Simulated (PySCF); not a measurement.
C3H8, charge -1, doublet, at the geometry of the source list (a state made from the parent by changing its charge; the spin is typed, not shown lowest) (in this run its highest filled SCF level lies above zero, so its values depend strongly on the basis, on diffuse functions most of all). Base run: HF/6-31G in PySCF.

Here is a job for PySCF.
```python
from pyscf import gto, scf

mol = gto.Mole()
mol.atom = '''
    C     1.128400    0.516300   -0.318600
    C     0.131900   -0.606000   -0.059600
    C    -1.227000   -0.063700    0.363100
    H     2.092700    0.113400   -0.619200
    H     0.768500    1.170700   -1.109600
    H     1.271200    1.113900    0.579100
    H     0.520000   -1.262000    0.723100
    H     0.017200   -1.205200   -0.965900
    H    -1.926600   -0.876300    0.544100
    H    -1.136900    0.521000    1.276100
    H    -1.639600    0.577700   -0.412600
'''
mol.basis = '6-31g'
mol.charge = -1
mol.spin = 1
mol.verbose = 4
mol.build()

mf = scf.UHF(mol)
mf.kernel()
```

Each row names what was changed in the base input (with any setting that the change needs).

```csv
change,ΔE vs base (mEh),SCF cycles,<S^2>,outcome
base,0.000,13,0.753,converged
init_guess = sap,0.000,14,0.753,converged
init_guess = mod_huckel,0.000,15,0.753,converged
conv_tol = 1e-12,0.000,17,0.753,converged
init_guess = atom,0.000,14,0.753,converged
conv_tol = 1e-4,0.015,5,0.753,converged
solver = newton,0.000,-,0.753,converged
DIIS = EDIIS,-,50,-,not converged
DIIS = ADIIS,0.000,28,0.753,converged
solver = newton; init_guess = 1e,58.847,-,0.756,another SCF solution
diis_space = 2,0.000,23,0.753,converged
diis_space = 12,0.000,13,0.753,converged
conv_tol = 1e-7,0.000,11,0.753,converged
```

A guess, shift, damping, solver or small numerical setting can't move a converged solution much, so rows marked as another SCF solution ended in a different state.

Open shells are given as the SCF converged; they aren't shown to be the lowest states, and a large step between rows can be another state.
